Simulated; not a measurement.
Ideal-gas functions of C3H2O (`C=C=C=O`) at 400 K and 1 bar, from a frequency run at PBE0-D4/def2-TZVP.

Molar mass 54.05 g/mol, point group Cs (symmetry number 1), electronic degeneracy 1, moments of inertia 2.844, 116.032, 118.876 u Å². Harmonic wavenumbers (cm⁻¹, unscaled): 139, 263, 507, 700, 959, 1032, 1070, 1479, 1795, 2273, 3098, 3174.

Use S(trans) = R[1.5 ln M + 2.5 ln T − 1.1517]; rotational temperatures θ = 24.2544 K / I; S(rot) = R[ln(√π/σ · √(T³/θAθBθC)) + 1.5]; for each mode x = 1.438777 ν̃/T, S = R[x/(eˣ − 1) − ln(1 − e⁻ˣ)] and H = RT x/(eˣ − 1); 1 cm⁻¹ = 0.0119627 kJ/mol; R = 8.31446 J/(mol·K).

Problem. By hand: the entropy, in J/(mol·K).

Solution. Translation 164.7. Rotation: θ = 8.5283, 0.209, 0.204 K, giving 96.2. Vibration, mode by mode: 14.16, 9.08, 4.38, 2.54, 1.21, 0.98, 0.88, 0.26, 0.10, 0.02, 0.00, 0.00, in all 33.6. Electronic 0.0. Sum 294.5 J/(mol·K).

Problem. By hand: H − E and G − E in kJ/mol, counted from the electronic energy.

Solution. Zero-point energy ½ × 16489 × 0.0119627 = 98.6; thermal vibration 7.6; translation, rotation and pV give 4 RT = 13.3. H − E = 119.5 kJ/mol, and G − E = 119.5 − 400 × 294.5/1000 = 1.7 kJ/mol.

Vibration gives 11 % of the entropy, 14.2 J/(mol·K) of it from the mode under 150 cm⁻¹: soft modes count most, and the harmonic formula is weakest for them.

Wall times of runs on this molecule (6 atoms): PBE0-D4/def2-TZVP relaxation, 12 s; PBE0-D4/def2-TZVP vibrational analysis, 38 s. They ran on 2 threads of AMD EPYC 7R32. The hosts were shared, so the times are rough. The program was a development build.
